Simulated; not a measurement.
An input meant for the cluster Al₂N⁺ (charge 1, triplet; scaled by 1.05).

```yaml
crystal:
  periodic: [false, false, false]
  atoms:
    - {symbol: Al, position_ang: [1.182662, 0.668890, 1.158121]}
    - {symbol: Al, position_ang: [-1.183493, -0.668822, -1.157309]}
    - {symbol: N, position_ang: [0.000831, -0.000057, -0.000822]}
basis:
  gaussian: {orbitals: def2-SVPD, nuclear_model: gaussian}
total_charge: 1
magnetization: {spin_polarized: true, initial_magnetization: 2}
hamiltonian: {xc: {name: HF}}
correlation: {method: mp2, frozen_orbitals: {Al: 0}}
output: {forces: true}
```

```sh
$ dft run in.yaml --threads 4 --pin off --events-out ev --progress --plain --max-ram 3916MiB
```

Output, abridged:

```
Functional definition: HF
Error: "frozen_orbitals" has no count for N
```

**Question.** What is wrong with this run?

**Answer.** Frozen orbitals are typed for one element alone, and the program wants a count for each (the count typed has to fit that element's core, too). The input was rejected before any iteration.

Run time: the run behind this (3 atoms in its input) lasted 0.1 s of wall time on 4 threads of Intel Xeon at 2.5 GHz. The host was shared with other jobs. The program was a development build.
